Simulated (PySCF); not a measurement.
A mixed set of molecules. Theory: TDDFT B3LYP/def2-SVPD, vertical, gas phase, core orbitals frozen in the response in PySCF 2.14.0, density-fitted response routines. Geometries: PBE0-D3(BJ)/def2-SVP; one conformer of each isolated species. Triplets are in the Tamm–Dancoff approximation. Relativistic effects are left out although some hold elements past zinc. Ions are computed without counter-ions or solvent.

Task: Rank by computed lowest singlet excitation energy, lowest first.
A. `B1NBN(C2CC2)BN1`
B. `[O+]#[C-]->[Cu+](<-[C-]#[O+])<-[C-]#[O+]`
C. `C#CC#[C][GeH2][O][SiH3]`
D. `[Cl][Cu]`
E. `CCN(C)B[AsH2]`
F. `COC1(F)CC2(CCC2)C1`

Result: D (2.47 eV), C (4.33 eV), B (4.83 eV), E (5.40 eV), A (6.28 eV), F (7.25 eV).

```
                                  SMILES  S1 (eV)  HOMO (eV)  first f ≥ 0.01 (nm)  f (S1)  gap (eV)  T1 (eV)       S1 mainly
                                [Cl][Cu]     2.47      -7.15                  455   0.008      3.85     2.07  H-1/H→L (≥93%)
                 C#CC#[C][GeH2][O][SiH3]     4.33      -7.47                  202   0.000      5.70        –       H→L (92%)
[O+]#[C-]->[Cu+](<-[C-]#[O+])<-[C-]#[O+]     4.83     -14.25                  229   0.000      6.19     4.62       H→L (99%)
                           CCN(C)B[AsH2]     5.40      -6.56                  230   0.067      6.24     4.65       H→L (92%)
                         B1NBN(C2CC2)BN1     6.28      -7.27                  190   0.009      7.20     5.72     H→L+1 (79%)
                      COC1(F)CC2(CCC2)C1     7.25      -7.68                  157   0.002      8.09     7.17       H→L (82%)
```

H and L stand for HOMO and LUMO; a dash means that no computed state gives the value. A slash joins orbitals within 0.01 eV of each other, whose weights are summed (≥ marks a lower bound).

Time and hardware: 6 timed runs behind this (TDDFT B3LYP/def2-SVPD; inputs of 2 to 23 atoms) took 7.6 s to 10 min of wall time each (median 2.4 min), on one thread of Arm Neoverse V1 or Intel Xeon Platinum 8375C (where recorded). Some hosts were shared with other jobs, which can slow a run.
